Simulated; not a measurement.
## Relaxing Ga3Cu

Computed with DFT PBE, scalar-relativistic, plane waves, PAW. Cutoff 420 eV, Γ-centred k mesh, Gaussian smearing, no spin polarisation in the final step.

The start puts Ga3Cu on the Li3N structure type (P6/mmm, No. 191), with Cu in place of N, Ga in place of Li, at a guessed volume.

```yaml
crystal:
  lattice:
    - [4.19126, 0.00000, 0.00000]
    - [-2.09563, 3.62973, 0.00000]
    - [0.00000, 0.00000, 4.42344]
  atoms:
    - { symbol: Ga, position: [0.00000, 0.00000, 0.50000] }
    - { symbol: Ga, position: [0.33333, 0.66667, 0.00000] }
    - { symbol: Ga, position: [0.66667, 0.33333, 0.00000] }
    - { symbol: Cu, position: [0.00000, 0.00000, 0.00000] }
```

Cell and atoms relax at zero pressure; the relaxation can't lower the symmetry of the start. After a coarse first stage the cell is made exact in the group found at 0.06 Å.

The zero of energy is the elements' standard structures at the same level; no fitted shifts are applied.

(1) Which crystal results?

(2) What are its volume, energy, density and gap?

Answers

(1) It keeps P6/mmm (No. 191). The result has the Li3N structure. Conventional cell: a = 4.528 Å, c = 4.772 Å. Around Ga on Wyckoff site b (1 atom of the primitive cell) lie 2 Cu at 2.39 Å; around Ga on Wyckoff site c (2 atoms of the primitive cell) lie 3 Cu at 2.61 Å and 3 Ga at 2.61 Å; Cu is coordinated by 2 Ga at 2.39 Å and 6 Ga at 2.61 Å.

```cif
data_structure
_symmetry_space_group_name_H-M 'P6/mmm'
_symmetry_Int_Tables_number 191
_cell_length_a 4.5281
_cell_length_b 4.5281
_cell_length_c 4.7725
_cell_angle_alpha 90.000
_cell_angle_beta 90.000
_cell_angle_gamma 120.000
_cell_volume 84.74
loop_
_atom_site_label
_atom_site_type_symbol
_atom_site_symmetry_multiplicity
_atom_site_Wyckoff_symbol
_atom_site_fract_x
_atom_site_fract_y
_atom_site_fract_z
_atom_site_occupancy
Ga1 Ga 1 b 0.00000 0.00000 0.50000 1
Ga2 Ga 2 c 0.33333 0.66667 0.00000 1
Cu1 Cu 1 a 0.00000 0.00000 0.00000 1
```

(2) The volume per atom is 21.19 Å³, the density is 5.34 g/cm³ and the energy over the elements is 0.19 eV/atom. The gap on the 12×12×10 mesh is 0 eV (a metal).

The final run used a 12×12×10 mesh on its 4-atom cell and 0.10 eV smearing. The k mesh leaves about 4 meV/atom of noise in metals. A structure relaxed within its symmetry needn't be a true minimum.

Cost: 3 runs of about 2.7 core-minutes in all, on Arm Neoverse V2 (shared hosts).